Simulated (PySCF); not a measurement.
Gas-phase reaction: 4 vinylsilane + 2 SiHCl = t-C2H2Cl2 + 6 H2CSiH2

Method: PySCF energies (xtb for GFN2) plus ideal-gas RRHO corrections (1 bar). † marks an energy on the PBE0/def2-TZVP geometry and frequencies; other levels use their own. 6-31G* has spherical d functions here. All species are closed-shell singlets. B3LYP is the form with VWN-RPA correlation. SiHCl, H2CSiH2: computed as isolated molecules; such fragments, hydroxides, amides, oligomers or adducts are transient or little studied in the gas. The harmonic model lacks anharmonicity and excited electronic states, which grow with temperature; levels with a mode under 35 cm⁻¹ are left out. Internal rotation in vinylsilane is treated as a harmonic vibration of one conformer, which makes the entropy rough.

```csv
level,"ΔE electronic, kJ","ΔH°(298 K), kJ","ΔS°(298 K), J/K","ΔG°(1600 K), kJ"
B3LYP/def2-TZVP†,680,663,112,474
BLYP/def2-TZVP†,632,615,112,426
GFN2-xTB,662,642,118,439
HF/6-31G*,887,868,111,681
M06-2X/def2-TZVP†,715,699,112,510
PBE0/def2-TZVP,680,663,112,474
r2SCAN/def2-TZVP†,644,628,112,439
LDA/def2-TZVP†,614,598,112,409
```
ΔH° is lowest at LDA/def2-TZVP† and highest at HF/6-31G*. No reference value is set beside these.
